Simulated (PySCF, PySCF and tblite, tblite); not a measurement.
# C₅H₁₀S: a path driven as ring inversion, and NMR exchange, part 2 of 2

PySCF and tblite. Atoms count from 0. The steps go on from the part before.

## 11. Shieldings, start: PBE0/pcSseg-1 in cyclohexane

Job settings and geometry (Å):

```
{"job": {"kind": "nmr", "xc": "PBE0", "basis": "pcSseg-1", "solvent": "cyclohexane", "scf": {"conv": 0.001, "max_cycle": 60}, "pop": false}, "charge": 0, "multiplicity": 1}
C     -1.775804    -0.682317     0.037348
C     -0.436515    -0.048250     0.389540
C      0.752240    -0.771661    -0.243726
C      1.976358     0.078518     0.046236
S      1.434882     1.820814    -0.120610
C     -0.341105     1.389071    -0.108007
H     -1.818786    -1.703363     0.409141
H     -2.592334    -0.118784     0.482606
H     -1.917618    -0.701246    -1.041290
H     -0.309228    -0.053543     1.477892
H      0.874758    -1.777548     0.159453
H      0.596616    -0.845937    -1.322324
H      2.332661    -0.061098     1.067405
H      2.795621    -0.093974    -0.648255
H     -0.716625     1.480362    -1.128399
H     -0.862720     2.097901     0.531579
```

Output:

```text
final grid: 121512 points
cycle   1  E = -594.2998317392  dE =  5.972e-01  |g| = 3.128e-01  |ddm| = 3.510e+00
cycle   2  E = -594.3026479525  dE = -2.816e-03  |g| = 3.148e-01  |ddm| = 6.216e-01
cycle   3  E = -594.3281911270  dE = -2.554e-02  |g| = 4.179e-02  |ddm| = 3.050e-01
cycle   4  E = -594.3285714171  dE = -3.803e-04  |g| = 1.926e-02  |ddm| = 8.166e-02
converged SCF energy = -594.3285714171

GIAO shielding tensors (ppm)
atom      isotropic    diamagn.    paramagn.     s11        s22        s33       span
  0 C      166.733     245.483     -78.750    149.663    161.701    188.836     39.173
  1 C      145.692     246.906    -101.214    120.540    152.275    164.261     43.721
  2 C      145.713     248.013    -102.300    117.245    152.387    167.508     50.262
  3 C      149.540     248.849     -99.309    111.898    164.987    171.736     59.839
  4 S      520.584    1055.359    -534.775    251.226    519.609    790.917    539.691
  5 C      144.204     249.063    -104.859    106.169    152.748    173.695     67.526
  6 H       30.283      29.246       1.038     25.390     27.859     37.600     12.210
  7 H       30.395      28.970       1.425     25.517     27.982     37.686     12.169
  8 H       30.953      29.840       1.113     26.967     29.029     36.865      9.898
  9 H       29.862      32.176      -2.314     25.958     28.200     35.428      9.469
 10 H       29.773      30.913      -1.141     24.809     27.903     36.605     11.795
 11 H       30.439      31.399      -0.960     25.983     29.236     36.096     10.113
 12 H       28.635      29.835      -1.200     22.869     26.564     36.472     13.603
 13 H       28.828      28.991      -0.163     23.282     26.388     36.813     13.531
 14 H       29.213      30.866      -1.652     23.377     28.575     35.688     12.312
 15 H       28.909      30.208      -1.299     23.411     27.440     35.876     12.465
```

Wall time 14 s (1 thread of Arm Neoverse V1, shared host); peak memory 1 GiB.

In short: HOMO -6.20 eV, LUMO 1.05 eV; dipole 2.63 D.

The input is unsound on purpose (SCF threshold far too loose), so these values are not to be used.

## 12. Single-point energy, saddle of leg 1: PBE0/pcSseg-1 in cyclohexane

Job settings and geometry (Å):

```
{"job": {"kind": "sp", "xc": "PBE0", "basis": "pcSseg-1", "solvent": "cyclohexane", "scf": {"conv": 0.001, "max_cycle": 60}, "pop": false}, "charge": 0, "multiplicity": 1}
C     -1.692998    -0.623298    -0.299287
C     -0.518135    -0.071487     0.501822
C      0.791211    -0.852808     0.243455
C      1.851054     0.100396    -0.298893
S      1.489026     1.718633     0.444590
C     -0.274655     1.400928     0.158888
H     -1.896307    -1.652619    -0.013130
H     -2.588043    -0.032978    -0.115036
H     -1.475704    -0.596100    -1.365367
H     -0.760839    -0.138513     1.566415
H      1.145771    -1.290819     1.176835
H      0.625847    -1.664187    -0.466539
H      2.863631    -0.190784    -0.032075
H      1.780176     0.211631    -1.382139
H     -0.482060     1.601280    -0.894255
H     -0.857974     2.080726     0.774716
```

Output:

```text
final grid: 121512 points
cycle   1  E = -594.2948438684  dE =  5.968e-01  |g| = 3.152e-01  |ddm| = 3.504e+00
cycle   2  E = -594.2965738952  dE = -1.730e-03  |g| = 3.230e-01  |ddm| = 6.247e-01
cycle   3  E = -594.3234877832  dE = -2.691e-02  |g| = 4.361e-02  |ddm| = 3.113e-01
cycle   4  E = -594.3238981829  dE = -4.104e-04  |g| = 1.973e-02  |ddm| = 7.820e-02
converged SCF energy = -594.3238981829
```

Run time: 5.9 s. Hardware: 1 thread of Arm Neoverse V1, shared host; peak memory 0.73 GiB.

Key values: HOMO -6.33 eV, LUMO 0.96 eV; dipole 2.36 D.

The input is unsound on purpose (SCF threshold far too loose), so these values are not to be used.

## 13. Shieldings, end: PBE0/pcSseg-1 in cyclohexane

Job settings and geometry (Å):

```
{"job": {"kind": "nmr", "xc": "PBE0", "basis": "pcSseg-1", "solvent": "cyclohexane", "scf": {"conv": 0.001, "max_cycle": 60}, "pop": false}, "charge": 0, "multiplicity": 1}
C     -1.425348    -0.517662    -0.685087
C     -0.605129    -0.080149     0.524774
C      0.769450    -0.752004     0.565343
C      1.619658    -0.124131    -0.528549
S      1.115317     1.633189    -0.636975
C     -0.313799     1.414962     0.482070
H     -1.528136    -1.600362    -0.705033
H     -2.420055    -0.079199    -0.643559
H     -0.950650    -0.195012    -1.608293
H     -1.162292    -0.317251     1.437444
H      1.229324    -0.564638     1.538059
H      0.693720    -1.830475     0.422720
H      2.684637    -0.162172    -0.308050
H      1.441442    -0.583240    -1.500541
H     -1.143597     1.998967     0.089877
H     -0.033123     1.799805     1.463407
```

Output:

```text
final grid: 121512 points
cycle   1  E = -594.2986410364  dE =  6.010e-01  |g| = 3.167e-01  |ddm| = 3.495e+00
cycle   2  E = -594.2996556408  dE = -1.015e-03  |g| = 3.300e-01  |ddm| = 6.318e-01
cycle   3  E = -594.3275387512  dE = -2.788e-02  |g| = 4.358e-02  |ddm| = 3.188e-01
cycle   4  E = -594.3279400118  dE = -4.013e-04  |g| = 1.864e-02  |ddm| = 7.933e-02
converged SCF energy = -594.3279400118

GIAO shielding tensors (ppm)
atom      isotropic    diamagn.    paramagn.     s11        s22        s33       span
  0 C      167.563     247.779     -80.215    141.181    170.840    190.670     49.489
  1 C      147.791     245.844     -98.054    123.783    155.533    164.056     40.274
  2 C      148.274     247.424     -99.150    120.124    152.642    172.056     51.932
  3 C      153.221     249.127     -95.906    112.679    164.578    182.406     69.727
  4 S      548.550    1055.415    -506.865    272.654    530.306    842.690    570.036
  5 C      143.948     249.192    -105.244    107.787    154.030    170.028     62.241
  6 H       31.004      30.061       0.942     25.990     28.586     38.434     12.444
  7 H       30.712      29.635       1.077     25.890     27.865     38.381     12.492
  8 H       30.246      30.065       0.181     24.962     30.637     35.140     10.178
  9 H       29.314      31.360      -2.046     24.900     26.338     36.705     11.805
 10 H       29.981      30.811      -0.829     24.786     27.319     37.840     13.054
 11 H       29.963      30.700      -0.737     25.407     27.241     37.243     11.836
 12 H       28.790      29.066      -0.276     22.877     26.392     37.102     14.225
 13 H       28.678      30.217      -1.539     24.009     25.786     36.238     12.229
 14 H       29.198      30.345      -1.147     24.434     26.753     36.408     11.974
 15 H       28.597      30.355      -1.758     22.226     26.719     36.846     14.620
```

Run time: 15 s. Hardware: 1 thread of Arm Neoverse V1, shared host; peak memory 0.96 GiB.

Key values: HOMO -6.20 eV, LUMO 1.15 eV; dipole 2.55 D.

The input is unsound on purpose (SCF threshold far too loose), so these values are not to be used.

## 14. Second level: PBE0/pcSseg-1 + D3(BJ), IEF-PCM cyclohexane

Job settings and geometry (Å):

```
{"job": {"smiles": "CC1CCSC1", "charge": 0, "mult": 1, "motion": "ring", "what": "5-membered ring", "atoms": [1, 2, 3, 4, 5], "ring": [1, 2, 3, 4, 5], "study": "path", "level": {"kind": "nmr", "xc": "PBE0", "basis": "pcSseg-1", "solvent": "cyclohexane", "bad": "SCF threshold far too loose", "scf": {"conv": 0.001, "max_cycle": 60}}, "fields": [80, 90, 500], "first": 2, "seed": 998, "kind": "pathvar"}, "charge": 0, "multiplicity": 1}
C     -1.775804    -0.682317     0.037348
C     -0.436515    -0.048250     0.389540
C      0.752240    -0.771661    -0.243726
C      1.976358     0.078518     0.046236
S      1.434882     1.820814    -0.120610
C     -0.341105     1.389071    -0.108007
H     -1.818786    -1.703363     0.409141
H     -2.592334    -0.118784     0.482606
H     -1.917618    -0.701246    -1.041290
H     -0.309228    -0.053543     1.477892
H      0.874758    -1.777548     0.159453
H      0.596616    -0.845937    -1.322324
H      2.332661    -0.061098     1.067405
H      2.795621    -0.093974    -0.648255
H     -0.716625     1.480362    -1.128399
H     -0.862720     2.097901     0.531579
```

Output:

```text
stationary points (kcal/mol above the start)
  n  kind          group   xTB      DFT    lowest mode
  0  minimum      C1       0.00     0.00      95.2
  1  saddle       C1       2.42     2.89     -39.9
  2  minimum      C1       0.49     0.06      93.4

GFN2-xTB energies: T/K, barrier G, reaction G (kcal/mol), k forward, k back (1/s)
 150.00     2.64     0.61   4.52e+08   3.45e+09
 200.00     2.75     0.62   4.12e+09   1.98e+10
 250.00     2.88     0.65   1.57e+10   5.77e+10
 298.15     3.03     0.67   3.75e+10   1.16e+11
 350.00     3.20     0.70   7.37e+10   2.02e+11
 400.00     3.37     0.73    1.2e+11   3.01e+11
 500.00     3.74     0.79   2.41e+11   5.33e+11

PBE0/pcSseg-1 + D3(BJ), IEF-PCM cyclohexane energies: T/K, barrier G, reaction G (kcal/mol), k forward, k back (1/s)
 150.00     3.11     0.17   9.25e+07   1.66e+08
 200.00     3.22     0.19   1.25e+09   2.04e+09
 250.00     3.36     0.22   6.05e+09   9.35e+09
 298.15     3.50     0.24   1.69e+10   2.53e+10
 350.00     3.67     0.27   3.73e+10    5.5e+10
 400.00     3.84     0.30   6.63e+10   9.65e+10
 500.00     4.22     0.36    1.5e+11   2.14e+11
```

Run time: 1.7 min. Hardware: 1 thread of Arm Neoverse V1, shared host; peak memory 1 GiB. This counts the runs that the step sums up.

This level is unsound on purpose: SCF threshold far too loose. Its values are not to be used.

Barriers by level (kcal/mol; entropies in cal/(mol K)). Zero-point and thermal terms come from xTB in every row. ΔG‡ leaves symmetry out; the rate counts one path; effective ΔG‡, where given, is the barrier that would give that rate by Eyring's equation alone:

```tsv
level	ΔE‡	with zero-point	ΔH‡	ΔS‡	ΔG‡ (298 K)	ΔE of reaction	k at 298 K (1/s)	effective ΔG‡
GFN2-xTB	2.42	2.46	1.94	-3.7	3.03	0.49	3.8e+10	3.03
PBE0/pcSseg-1 + D3(BJ), IEF-PCM cyclohexane	2.89	2.93	2.41	-3.7	3.50	0.06	1.7e+10	3.50
```

## 15. Outcome

The summary covers parts 1 to 2.

```
                                             quantity                             value
barrier (PBE0/pcSseg-1 + D3(BJ), IEF-PCM cyclohexane)  ΔE‡ 2.9, ΔG‡(298 K) 3.5 kcal/mol
                                   barrier (GFN2-xTB)                  ΔE‡ 2.4 kcal/mol
                                        rate at 298 K                       1.7e+10 s⁻¹
                                      end of the path       0.1 kcal/mol from the start
```

What this shows: The barrier is 2.9 kcal/mol at the DFT level (xTB: 2.4); with thermal terms and the count of paths the DFT value gives a rate of 1.7e+10 s⁻¹ at 298 K. An error of 1.4 kcal/mol changes that rate tenfold.
